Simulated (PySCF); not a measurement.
A spin–spin coupling run with PySCF (density fitting, non-relativistic, gas phase) on SMILES F[C@@H]1CC[C@@H]1F, C4H6F2:

```
$ OMP_NUM_THREADS=1 python probes_run.py task.json out

{"job": {"kind": "j", "xc": "CAM-B3LYP", "basis": "pcJ-1"}, "charge": 0, "multiplicity": 1}
F     -1.057108    -1.895783     0.558780
C     -0.590515    -0.853532    -0.174473
C      0.913898    -0.580229    -0.184840
C      0.555424     0.922311    -0.201121
C     -0.816488     0.559136     0.381437
F     -0.766149     0.543631     1.750724
H     -0.993521    -0.925485    -1.200182
H      1.346237    -0.867562     0.783967
H      1.518852    -1.000324    -1.000331
H      1.156885     1.600590     0.419240
H      0.474834     1.335312    -1.217239
H     -1.711821     1.122538     0.072528
```

Hardware: 1 thread of an Arm Neoverse V1, shared host. The job also computes field gradients.

Q: How large is the calculation?

A: 48 electrons, 222 basis functions and 784 auxiliary functions.

Q: How long does it take, and how much memory does it need?

A: 59 s of wall time, with 12 SCF cycles; peak memory 1 GiB. Times on a shared host scatter by some tens of per cent.

Q: And these other runs on the same molecule and hardware: GIAO shielding at B97-2/pcSseg-2; GIAO shielding at BHandHLYP/pcSseg-2; GIAO shielding at CAM-B3LYP/pcSseg-2; GIAO shielding at LC-wPBE/pcSseg-2; GIAO shielding at PBE0/6-31G; GIAO shielding at PBE0/STO-3G?

A: B97-2/pcSseg-2: 300 functions, 57 s; BHandHLYP/pcSseg-2: 300 functions, 45 s; CAM-B3LYP/pcSseg-2: 300 functions, 68 s; LC-wPBE/pcSseg-2: 300 functions, 78 s; PBE0/6-31G: 66 functions, 5.3 s; PBE0/STO-3G: 36 functions, 2.8 s.
